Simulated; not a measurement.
Harmonic frequencies (cm⁻¹) at PBE0-D4/def2-TZVP from the program: 92, 156, 197, 265, 290, 381, 435, 745, 807, 821, 908, 961, 968, 1051, 1092, 1154, 1260, 1306, 1316, 1357, 1401, 1472, 1488, 1496, 1707, 2706, 3027, 3047, 3077, 3121, 3127, 3140, 3171.

Each molecule was computed in one conformer, which needn't be the lowest.

**Question.** Which molecule is it?
A. `C1CCSC1`
B. `C=C(S)CC`
C. `C=C(C)SC`
D. `CC/C=C/S`

**Answer.** D.

Wall-clock times of runs on species here: PBE0-D4/def2-TZVP vibrational analysis (4 runs), 2.2 to 3.7 min each. They ran on 4 threads of various Arm Neoverse and Intel Xeon processors. Shared hosts; development build.
